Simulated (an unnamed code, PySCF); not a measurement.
System: acetic acid, C2H4O2, charge 0, multiplicity 1. SMILES: CC(=O)O
Geometry: optimised at B3LYP-D3(BJ)/def2-TZVP (unnamed code).

Harmonic wavenumbers (cm⁻¹) at B3LYP/6-31G* (unnamed code, at its own minimum) and at B3LYP-D3(BJ)/def2-TZVP (PySCF, at the structure above). 6-31G* holds six Cartesian d functions. Modes are numbered in rising order, 18 in all, and paired by that order; shown are modes over 250 cm⁻¹ that lie over 6 % from every other mode at both levels, one of each degenerate set, at most eight drawn at random. The second level is harmonic too, so this factor is not the one that brings values to measured fundamentals.

| mode | B3LYP/6-31G* (x) | B3LYP-D3(BJ)/def2-TZVP (y) |
|---|---|---|
| 2 | 420 | 425 |
| 3 | 546 | 547 |
| 4 | 582 | 587 |
| 6 | 866 | 862 |
| 7 | 1009 | 1000 |
| 8 | 1080 | 1071 |
| 14 | 1858 | 1820 |

**Question.** Fit one scale factor, y = λ·x, by least squares, and use it for mode 5, which lies at 688 cm⁻¹ at B3LYP/6-31G*.

**Answer.** λ = Σxy/Σx² = 7112528/7199841 = 0.9879; the rows scatter about it by 9 cm⁻¹ (root mean square). Prediction for mode 5: 680 cm⁻¹. The wavenumber at B3LYP-D3(BJ)/def2-TZVP is 670 cm⁻¹, so the fit misses by +10 cm⁻¹, against +18 cm⁻¹ without it. The fit is meant for this molecule alone.
